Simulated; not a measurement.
A nudged elastic band was laid between two geometries of C3H6N2O (12 atoms, charge 0, multiplicity 1).

Method: RKS B3LYP-D4/6-31G*.

```json
{"movable images": "7", "climbing image": "yes", "spring": "5.0 eV/Å²", "optimiser": "quadratic models (default)", "start path": "through a guess of the saddle point", "force threshold": "0.03 eV/Å", "iteration limit": "53", "end points": "relaxed"}
```

Image 0:

```xyz
12
Properties=species:S:1:pos:R:3
C -0.478 -1.035 1.037
N 0.417 -0.101 0.370
C 0.962 -0.328 -1.009
N 0.504 1.041 -1.402
C -0.021 1.080 -0.220
O -0.777 1.995 0.394
H 0.094 -1.910 1.359
H -1.311 -1.372 0.398
H -0.894 -0.552 1.925
H 2.046 -0.470 -1.028
H 0.444 -1.127 -1.550
H -0.910 2.722 -0.240
```

Image 8:

```xyz
12
Properties=species:S:1:pos:R:3
C -0.713 -1.093 1.080
N 0.116 -0.312 0.197
C 1.020 -0.672 -0.797
N 0.836 0.598 -1.403
C -0.075 0.942 -0.390
O 0.002 2.123 0.320
H -0.088 -1.828 1.595
H -1.515 -1.619 0.547
H -1.158 -0.427 1.825
H 1.569 1.213 -1.731
H 0.898 -1.596 -1.369
H -0.815 2.616 0.159
```

Task: What changes between the two ends?

Result: Bonds broken: C3–H10. Bonds formed: N4–H10.

Task: What energy profile does the band end with?

Result: The run converged. The highest image is number 4 of 0 to 8, 290.1 kJ/mol above the first end and 100.2 kJ/mol above the last; the last end lies 189.8 kJ/mol above the first. Neighbouring images differ by up to 2.2 eV, so the band resolves the path poorly. A vibrational analysis at the climbing image gives one clearly imaginary mode, 1410i cm⁻¹: a first-order saddle point. The orbitals stay closed-shell, which can raise the energy where a bond breaks towards radicals; this wasn't checked here.

```json
{"image": "0", "path coordinate (Å)": "0.00", "energy (kJ/mol)": "0.0", "C3–H10 (Å)": "1.09", "N4–H10 (Å)": "2.19"}
{"image": "1", "path coordinate (Å)": "0.73", "energy (kJ/mol)": "3.2", "C3–H10 (Å)": "1.09", "N4–H10 (Å)": "2.19"}
{"image": "2", "path coordinate (Å)": "1.46", "energy (kJ/mol)": "15.0", "C3–H10 (Å)": "1.09", "N4–H10 (Å)": "2.15"}
{"image": "3", "path coordinate (Å)": "2.18", "energy (kJ/mol)": "76.7", "C3–H10 (Å)": "1.10", "N4–H10 (Å)": "1.83"}
{"image": "4", "path coordinate (Å)": "2.91", "energy (kJ/mol)": "290.1", "C3–H10 (Å)": "1.46", "N4–H10 (Å)": "1.15"}
{"image": "5", "path coordinate (Å)": "3.55", "energy (kJ/mol)": "219.6", "C3–H10 (Å)": "2.00", "N4–H10 (Å)": "1.02"}
{"image": "6", "path coordinate (Å)": "4.19", "energy (kJ/mol)": "196.6", "C3–H10 (Å)": "2.15", "N4–H10 (Å)": "1.01"}
{"image": "7", "path coordinate (Å)": "4.84", "energy (kJ/mol)": "191.5", "C3–H10 (Å)": "2.17", "N4–H10 (Å)": "1.01"}
{"image": "8", "path coordinate (Å)": "5.48", "energy (kJ/mol)": "189.8", "C3–H10 (Å)": "2.17", "N4–H10 (Å)": "1.01"}
```

Task: What is the geometry of the highest image?

Result: 
```xyz
12
Properties=species:S:1:pos:R:3
C -0.626 -1.073 1.109
N -0.147 -0.353 -0.051
C 0.834 -0.644 -1.055
N 0.756 0.892 -1.411
C -0.071 0.949 -0.337
O -0.418 1.968 0.478
H 0.170 -1.195 1.852
H -0.987 -2.060 0.807
H -1.451 -0.512 1.555
H 1.764 0.486 -1.028
H 0.526 -1.303 -1.870
H -0.273 2.791 -0.016
```

The run took 11 min on 2 threads of Arm Neoverse V2 (shared host), peak memory 0.22 GiB.
